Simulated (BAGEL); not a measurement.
# MgH2SO (SMILES [OH][Mg][SH]) at B3LYP/6-31G(d) (density fitting with qzvpp-jkfit, spherical functions)

What is the energy change on altering one bond length of MgH2SO at B3LYP/6-31G* (density fitting with qzvpp-jkfit, spherical functions)? 

The calculation is run with BAGEL 1.2.2.

1 further run of the same task is left out (set aside as unsound or not needed).

**1. The system as given**

The species is MgH2SO (5 atoms), meant as a singlet with charge 0. SMILES: `[OH][Mg][SH]`. The coordinates come from a PBE0-D4/def2-TZVP relaxation.

Bond lengths: O1–Mg2 1.757 Å, Mg2–S3 2.284 Å, O1–H4 0.947 Å, S3–H5 1.345 Å. Angles: O1–Mg2–S3 178.2°, Mg2–O1–H4 164.9°, Mg2–S3–H5 92.7°.

**2. A single-point energy at B3LYP/6-31G(d) (density fitting with qzvpp-jkfit, spherical functions)**

calc.json reads:

```json
{ "bagel" : [

{
  "title" : "molecule",
  "basis" : "6-31gs.json",
  "df_basis" : "qzvpp-jkfit",
  "angstrom" : "true",
  "geometry" : [
    { "atom" : "O", "xyz" : [   -1.217000,   -1.288800,    0.406900 ] },
    { "atom" : "Mg", "xyz" : [   -0.201300,    0.031600,   -0.150600 ] },
    { "atom" : "S", "xyz" : [    1.077400,    1.793700,   -0.840800 ] },
    { "atom" : "H", "xyz" : [   -1.667400,   -2.115500,    0.509900 ] },
    { "atom" : "H", "xyz" : [    2.058200,    1.505300,    0.033200 ] }
  ]
},
{
  "title" : "ks",
  "xc_func" : "b3lyp"
},
{
  "title" : "print",
  "file" : "orbitals.molden",
  "orbitals" : "true"
}

]}
```

The basis set 6-31G* is read from a file made from the Basis Set Exchange's data (not shown).

Launch:

```console
$ BAGEL_NUM_THREADS=1 BAGEL calc.json > calc.out
```

The log of the run:

```text
* using 1 threads per process

  ===============================================================
  ===============================================================

  *** Geometry ***

  { "atom" : "O", "xyz" : [     -2.299797,     -2.435479,      0.768930 ] },
  { "atom" : "Mg", "xyz" : [     -0.380402,      0.059715,     -0.284593 ] },
  { "atom" : "S", "xyz" : [      2.035991,      3.389602,     -1.588882 ] },
  { "atom" : "H", "xyz" : [     -3.150929,     -3.997716,      0.963571 ] },
  { "atom" : "H", "xyz" : [      3.889434,      2.844605,      0.062739 ] },

  Number of auxiliary basis functions:      353

  Since a DF basis is specified, we compute 2- and 3-index integrals:
    o Being stored without compression. Storage requirement is 0.008 GB

  Number of basis functions:       54
  Number of electrons      :       38

    * METHOD: MOLECULE                             0.11

  *** Kohn-Sham DFT ***

    * Removing 7073 points whose weight is below 1.00e-10
    * Grid points: 67457

  === Nuclear Repulsion ===
   108.4370942553

       - DIIS with orbital gradients will be used.

  === KS iteration (b3lyp / 6-31gs.json) ===
      0       -663.37584080          0.12726267           0.15
      1       -660.64688189          0.13450063           0.12
      2       -665.89857624          0.11355632           0.11
      3       -674.19130231          0.03749078           0.11
      4       -674.59803861          0.02031861           0.11
      5       -674.75293022          0.00725918           0.11
      6       -674.76683966          0.00290755           0.11
      7       -674.76790329          0.00139500           0.11
      8       -674.76850372          0.00026308           0.11
      9       -674.76852161          0.00005240           0.13
     10       -674.76852225          0.00001567           0.12
     11       -674.76852231          0.00000265           0.12
     12       -674.76852232          0.00000141           0.12
     13       -674.76852232          0.00000031           0.12
     14       -674.76852232          0.00000026           0.12
     15       -674.76852232          0.00000001           0.11
     16       -674.76852232          0.00000001           0.11
    * SCF iteration converged.

    * Permanent dipole moment:
           (    0.145640,     0.754726,    -0.298840) a.u.

    * METHOD: KS                                   2.21

    * METHOD: PRINT                                0.01

  ===============================================================
```

Run time: 2.5 s. Hardware: 1 thread of Arm Neoverse V1, shared host; peak memory 0.21 GiB.

**3. The distorted shape**

input.json reads:

```json
{ "bagel" : [

{
  "title" : "molecule",
  "basis" : "6-31gs.json",
  "df_basis" : "qzvpp-jkfit",
  "angstrom" : true,
  "geometry" : [
    { "atom" : "O", "xyz" : [      -1.521723,      -1.684936,       0.574157 ] },
    { "atom" : "Mg", "xyz" : [      -0.201300,       0.031600,      -0.150600 ] },
    { "atom" : "S", "xyz" : [       1.077400,       1.793700,      -0.840800 ] },
    { "atom" : "H", "xyz" : [      -1.972123,      -2.511636,       0.677157 ] },
    { "atom" : "H", "xyz" : [       2.058200,       1.505300,       0.033200 ] }
  ]
},

{
  "title" : "ks",
  "xc_func" : "b3lyp"
},

{
  "title" : "print",
  "file" : "orbitals.molden",
  "orbitals" : true
}

]}
```

The basis set 6-31G* is read from a file made from the Basis Set Exchange's data (not shown).

Launch:

```console
$ BAGEL_NUM_THREADS=1 BAGEL input.json > input.out
```

The log of the run:

```text
* using 1 threads per process

  ===============================================================
  ===============================================================

  *** Geometry ***

  { "atom" : "O", "xyz" : [     -2.875640,     -3.184068,      1.084999 ] },
  { "atom" : "Mg", "xyz" : [     -0.380402,      0.059715,     -0.284593 ] },
  { "atom" : "S", "xyz" : [      2.035991,      3.389602,     -1.588882 ] },
  { "atom" : "H", "xyz" : [     -3.726772,     -4.746304,      1.279641 ] },
  { "atom" : "H", "xyz" : [      3.889434,      2.844605,      0.062739 ] },

  Number of auxiliary basis functions:      353

  Since a DF basis is specified, we compute 2- and 3-index integrals:
    o Being stored without compression. Storage requirement is 0.008 GB

  Number of basis functions:       54
  Number of electrons      :       38

    * METHOD: MOLECULE                             0.10

  *** Kohn-Sham DFT ***

    * Removing 6708 points whose weight is below 1.00e-10
    * Grid points: 67822

  === Nuclear Repulsion ===
    99.1664935373

       - DIIS with orbital gradients will be used.

  === KS iteration (b3lyp / 6-31gs.json) ===
      0       -642.97461296          0.08923095           0.14
      1       -518.47098516          0.20610470           0.12
      2       -571.14303572          0.12999550           0.10
      3       -656.81047230          0.11789601           0.10
      4       -670.16149268          0.09152858           0.10
      5       -674.48305020          0.02788841           0.10
      6       -673.78025969          0.05042660           0.10
      7       -673.58792313          0.05489280           0.10
      8       -674.70863165          0.00207954           0.10
      9       -674.71038161          0.00114719           0.10
     10       -674.71068418          0.00018628           0.10
     11       -674.71069204          0.00007496           0.10
     12       -674.71069333          0.00001156           0.10
     13       -674.71069338          0.00000208           0.10
     14       -674.71069339          0.00000069           0.10
     15       -674.71069339          0.00000018           0.10
     16       -674.71069339          0.00000014           0.10
     17       -674.71069339          0.00000002           0.10
     18       -674.71069339          0.00000001           0.10
     19       -674.71069339          0.00000000           0.10
    * SCF iteration converged.

    * Permanent dipole moment:
           (   -0.356716,     0.021882,    -0.077035) a.u.

    * METHOD: KS                                   2.29

    * METHOD: PRINT                                0.01

  ===============================================================
```

Wall time 2.5 s (1 thread of Arm Neoverse V1, shared host); peak memory 0.21 GiB.

**4. Outcome**

Level: B3LYP/6-31G* (density fitting with qzvpp-jkfit, spherical functions).

| quantity | value |
| --- | --- |
| first shape: total energy | -674.76852 Eh |
| first shape: dipole moment | 2.10 D |
| first shape: HOMO energy | -6.69 eV |
| first shape: LUMO energy | -1.39 eV |
| first shape: HOMO–LUMO gap | 5.30 eV |
| distorted shape: total energy | -674.71069 Eh |
| distorted shape: dipole moment | 0.93 D |
| distorted shape: HOMO energy | -5.84 eV |
| distorted shape: LUMO energy | -2.30 eV |
| distorted shape: HOMO–LUMO gap | 3.53 eV |
| energy change with the O1–Mg2 bond stretched from 1.757 to 2.284 Å | 1.574 eV |

In words: With the O1–Mg2 bond stretched from 1.757 to 2.284 Å the energy rises by 1.57 eV (36 kcal/mol). The first shape isn't relaxed at this level, so the change isn't measured from a minimum.
